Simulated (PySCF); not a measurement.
# Ways to converge the SCF of NaP⁺

The same problem is solved with other solver options, one edit a run.

Computed with PySCF 2.14.0. Level: each script names its method and basis.

## 1. Starting geometry

NaP⁺: 2 atoms, charge 1, spin multiplicity 2.

Bond lengths: Na1–P2 2.603 Å.

## 2. The base run

File input.py:

```python
from pyscf import gto, scf, cc

mol = gto.M(
    atom='Na 0 0 0; P 0 0 2.603',
    basis='cc-pcvdz',
    charge=1,
    spin=1,
    verbose=3,
)
mf = scf.UHF(mol)
mf.kernel()
mycc = cc.CCSD(mf, frozen=6)
mycc.kernel()
mf.dip_moment()
print('orbital energies (hartree):', [e[max(0, n-3):n+3].round(4) for e, n in zip(mf.mo_energy, mol.nelec)])
```

Command:

```bash
OMP_NUM_THREADS=1 python input.py
```

Its log is not repeated here.

It gives: E(SCF) = -502.309705 Eh, E(CCSD) − E(SCF) = -0.28473 Eh, ⟨S²⟩ = 0.759.

The bond length is a typed value, not an optimised one. The dipole of an ion depends on the origin.

## 3. Initial guess atom

Edit 1 changes initial guess: minao → atom.

Edit input.py of step 2 so:

```diff
@@ -10,2 +10,3 @@
 mf = scf.UHF(mol)
+mf.init_guess = 'atom'
 mf.kernel()
```

Command:

```bash
OMP_NUM_THREADS=1 python input.py
```

The log of the run:

```text
WARN: HOMO -0.202789172873791 >= LUMO -0.202789172873791

converged SCF energy = -502.309705491257  <S^2> = 0.75918591  2S+1 = 2.0091649
E(UCCSD) = -502.5944335450812  E_corr = -0.2847280538245701

WARN: System has nonzero charge 1; the dipole moment is origin-dependent.
Location of origin: [0. 0. 0.]

Dipole moment(X, Y, Z, Debye): -0.00000,  0.00000,  1.82331
orbital energies (hartree): [array([-0.9612, -0.5805, -0.5376, -0.2259, -0.1456, -0.0921]), array([-1.7425, -0.8663, -0.5193, -0.2111, -0.1631, -0.1445])]
```

Wall time 10 s (1 thread of Arm Neoverse N1, shared host); peak memory 0.32 GiB.

Outcome: E(SCF) = -502.309705 Eh (no change), E(CCSD) − E(SCF) = -0.28473 Eh, ⟨S²⟩ = 0.759.

## 4. Smearing width 0.01 hartree

Edit 2 changes smearing width: none → 0.01 hartree; step after the SCF: ccsd → none.

Edit input.py of step 2 so:

```diff
@@ -1,2 +1,2 @@
-from pyscf import gto, scf, cc
+from pyscf import gto, scf
 
@@ -10,5 +10,4 @@
 mf = scf.UHF(mol)
+mf = scf.addons.smearing_(mf, sigma=0.01, method='fermi')
 mf.kernel()
-mycc = cc.CCSD(mf, frozen=6)
-mycc.kernel()
 mf.dip_moment()
```

Command:

```bash
OMP_NUM_THREADS=1 python input.py
```

The log of the run:

```text
converged SCF energy = -502.168125385035  <S^2> = -4.2632564e-14  2S+1 = 1

WARN: System has nonzero charge 1; the dipole moment is origin-dependent.
Location of origin: [0. 0. 0.]

Dipole moment(X, Y, Z, Debye): -0.00000,  0.00000,  2.02525
orbital energies (hartree): [array([-0.9271, -0.5431, -0.2986, -0.2986, -0.1455, -0.0889]), array([-1.7441, -0.9271, -0.5431, -0.2986, -0.2986, -0.1455])]
```

Wall time 1.6 s (1 thread of Arm Neoverse N1, shared host).

Result: E(SCF) = -502.168125 Eh, ⟨S²⟩ = 0.000.

Smearing with one chemical potential does not keep the typed spin. The energy is that at the smeared occupations, without the entropy term. Smearing with one chemical potential need not keep the typed spin, and ⟨S²⟩ has no meaning at fractional occupations. Both spins end with the same levels: the smearing has lost the typed open shell.

## 5. Initial guess 1e

Edit 3 changes initial guess: minao → 1e.

Edit input.py of step 2 so:

```diff
@@ -10,2 +10,3 @@
 mf = scf.UHF(mol)
+mf.init_guess = '1e'
 mf.kernel()
```

Command:

```bash
OMP_NUM_THREADS=1 python input.py
```

The log of the run:

```text
WARN: HOMO -14.4141007047384 >= LUMO -14.4141007047384

WARN: HOMO -0.0872550665198127 >= LUMO -0.0869915056752909

WARN: HOMO -2.07075293049794 >= LUMO -2.07314312306382

converged SCF energy = -502.309705491269  <S^2> = 0.75918612  2S+1 = 2.0091651
E(UCCSD) = -502.5944335457017  E_corr = -0.2847280544326621

WARN: System has nonzero charge 1; the dipole moment is origin-dependent.
Location of origin: [0. 0. 0.]

Dipole moment(X, Y, Z, Debye):  0.00000, -0.00000,  1.82331
orbital energies (hartree): [array([-0.9612, -0.5805, -0.5376, -0.2259, -0.1456, -0.0921]), array([-1.7425, -0.8663, -0.5193, -0.2111, -0.1631, -0.1445])]
```

Wall time 10 s (1 thread of Arm Neoverse N1, shared host).

This run: E(SCF) = -502.309705 Eh (no change), E(CCSD) − E(SCF) = -0.28473 Eh, ⟨S²⟩ = 0.759.

## 6. Comparison

| run | E(SCF) (hartree) | from base (eV) | gap, α spin (eV) | after the SCF |
| --- | --- | --- | --- | --- |
| base | -502.309705 | 0 | 8.48 | CCSD correlation -7.748 eV, core frozen |
| initial guess atom | -502.309705 | 0.0000 | 8.48 | CCSD correlation -7.748 eV, core frozen |
| smearing width 0.01 hartree | -502.168125 | not comparable | n/a | n/a |
| initial guess 1e | -502.309705 | 0.0000 | 8.48 | CCSD correlation -7.748 eV, core frozen |

Wall time on 1 thread of Arm Neoverse N1, shared host, start-up included: base 10 s; initial guess atom 10 s; smearing width 0.01 hartree 1.6 s; initial guess 1e 10 s.

With initial guess atom or initial guess 1e the SCF ends at the base energy.
